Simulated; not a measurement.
System: 1T (CdI2-type) PdTe2. Method: PBE-D3(BJ) (PAW).

Settings: plane-wave cutoff 500 eV, scalar-relativistic PAW data made under PBE.

Computed at the level's own relaxed cell.

Task: What does this level give for the volume per atom, lattice constant a and c axis length?

Result: 
* **volume per atom**: 23.86 Å³/atom
* **lattice constant a**: 4.048 Å
* **c axis length**: 5.045 Å

Spin–orbit coupling is not included.

The computed numbers hold no vibrational or temperature effects.

Cost on a shared machine: roughly 2.3 core-minutes.

The program is a code for electronic structure.
